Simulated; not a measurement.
in.yaml

```yaml
crystal:
  periodic: [false, false, false]
  atoms:
    - {symbol: B, position_ang: [0.000000, 0.000000, 0.000000]}
    - {symbol: O, position_ang: [0.000000, 0.000000, 1.248000]}
basis:
  gaussian: {orbitals: cc-pVDZ}
magnetization: {spin_polarized: false, initial_magnetization: 3}
correlation: {method: ccsd_t, electrons: all, diis_vectors: 12}
scf: {lower_state_search: off}
```

```sh
$ dft run in.yaml --threads 1 --pin off --events-out ev --progress --plain --max-ram 2393MiB
```

The program prints:

```
these checks for a lower state are left out or cut short: stability, starts, cluster_reference, orbital_swaps, neighbouring_geometries, increment
260 factors; integrals over basis functions are off by at most 8.1e-4 eV
mean field evaluation 1: about -2701.5544 eV, gradient 1.1e1 eV
mean field evaluation 2: about -2701.5569 eV, gradient 1.1e1 eV
mean field evaluation 4: about -2702.9260 eV, gradient 9.8e-1 eV
mean field evaluation 8: about -2702.9367 eV, gradient 9.3e-5 eV
mean field -2702.93673946 eV, -99.3310930589 hartree, gradient 2.1e-6 eV, S^2 3.750000; 0 other end points of the search recorded, 0 dependent functions left out
reference -2702.93673946 eV, -99.3310930589 hartree; 8, 5 occupied and 20, 23 virtual orbitals, 260 factors
second order -4.61596857 eV of doubles, -0.08279826 eV of singles
cycle   1  -5.00310097 eV  change   -3.0e-1 eV  update   5.1e-2
cycle   2  -5.14132623 eV  change   -1.4e-1 eV  update   2.0e-2
cycle   3  -5.17906329 eV  change   -3.8e-2 eV  update   1.2e-2
cycle   4  -5.17690670 eV  change    2.2e-3 eV  update   6.9e-3
cycle   5  -5.17994221 eV  change   -3.0e-3 eV  update   5.1e-3
cycle   6  -5.18668095 eV  change   -6.7e-3 eV  update   3.9e-3
cycle   7  -5.18931721 eV  change   -2.6e-3 eV  update   2.0e-3
cycle   8  -5.18993648 eV  change   -6.2e-4 eV  update   7.7e-4
cycle   9  -5.18999604 eV  change   -6.0e-5 eV  update   2.8e-4
cycle  10  -5.18999326 eV  change    2.8e-6 eV  update   8.9e-5
cycle  11  -5.18999368 eV  change   -4.2e-7 eV  update   2.4e-5
cycle  12  -5.18999231 eV  change    1.4e-6 eV  update   7.8e-6
perturbative correction -0.11603697 eV, -0.0042642800 hartree
Total energy: -2708.24276874 eV, -99.5260860383 hartree
Checks for a lower state left out: stability, starts, cluster_reference, orbital_swaps, neighbouring_geometries, increment
```

Ran on 1 thread of Arm Neoverse V2, shared host: 0.51 s wall, 0.08 GiB peak host memory.
